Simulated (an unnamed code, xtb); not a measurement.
**Ranking isomers of C2O2−**

3 gas-phase structures of C2O2−, found in a search over its isomers (lower ones may exist). Each was relaxed with GFN2-xTB; where two conformers were screened, the lower at r2SCAN-D4/def2-SVPD is listed:

A. the doublet with the links of `O1[C]2O[C-]12`
B. a doublet given by its coordinates
C. the doublet with the links of `O=C=[C][O-]`

B (Å):

```
atom    x (Å)    y (Å)   z (Å)
   C  -2.2933  -2.2793  3.1342
   C  -1.2879  -2.1651  2.2096
   O  -0.2953  -1.7207  1.6511
   O  -2.1303  -3.2388  1.9426
```

Close contacts (Å): C1–C2 1.37, C1–O4 1.54, C2–O3 1.22, C2–O4 1.39.

Task: Estimate their order in r2SCAN-D4/def2-SVPD energy at these geometries, lowest first.

Result: Calculated order at r2SCAN-D4/def2-SVPD: C (0.0), B (31.6), A (99.1) kcal/mol.

Energies above the lowest of each column, in kcal/mol; the last columns are at PBE0-D3(BJ)/def2-SVPD geometries and were run for some of them only (a dash: not run or not comparable):

| structure | GFN2-xTB | HF/STO-3G | r2SCAN-D4/def2-SVPD | PBE0-D3(BJ)/def2-SVPD | CCSD(T)/def2-SVPD + ΔMP2/def2-TZVPPD |
| --- | --- | --- | --- | --- | --- |
| C | 0.0 | 0.0 | 0.0 | 0.0 | 0.0 |
| B | 35.9 | 24.8 | 31.6 | 31.9 | 26.1 |
| A | 91.4 | 52.4 | 99.1 | – | – |

Every level run on C puts it lowest or level with the lowest. Frequencies (PBE0-D3(BJ)/def2-SVPD) were run for B, C alone. Open shells are spin-unrestricted, some with notable spin contamination. ΔMP2 is the change of the MP2 energy from the smaller to the larger basis.

Programs: unnamed code, xtb 6.7.1.

Wall times with 4 atoms in the input: unnamed code (14 runs), 0.51 to 88 s each. They ran on one thread of Intel Xeon at 2.5 GHz (Skylake/Cascade Lake). The times give a sense of scale. The hosts were shared, and the unnamed code was a development build.
